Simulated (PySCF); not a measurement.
Gas-phase reaction: 2 C₂H₂ (acetylene) + 2 C₄H₁₀ (isobutane) ⇌ 3 C₄H₈ (1-butene)

Computed with PySCF and rigid-rotor harmonic-oscillator thermochemistry at 1 bar. 'Table' is the NASA 1993 thermochemical table (part measured, part estimated). † marks an energy on the PBE0/def2-TZVP geometry and frequencies; other levels use their own. MP2 freezes the core. All species are closed-shell singlets. B3LYP is the form with VWN-RPA correlation. MP2 isn't extrapolated to the basis-set limit.

```
level               ΔH°(298 K), kJ
------------------  --------------
table                       -188.0
B3LYP/def2-TZVP†                 …
BLYP/def2-TZVP†                  …
MP2/def2-SVP†               -175.7
MP2/def2-TZVPP†             -171.0
PBE/def2-SVP                -246.5
PBE/def2-TZVP†              -222.9
PBE0/def2-SVP†              -249.8
r2SCAN/def2-TZVP†                …
ωB97M-V/def2-TZVP†               …
ωB97X-V/def2-TZVP†          -210.9
```

Q: What belongs in the gaps?

A: 
- B3LYP/def2-TZVP†, ΔH°(298 K), kJ: -201.6
- BLYP/def2-TZVP†, ΔH°(298 K), kJ: -189.5
- r2SCAN/def2-TZVP†, ΔH°(298 K), kJ: -219.2
- ωB97M-V/def2-TZVP†, ΔH°(298 K), kJ: -200.2
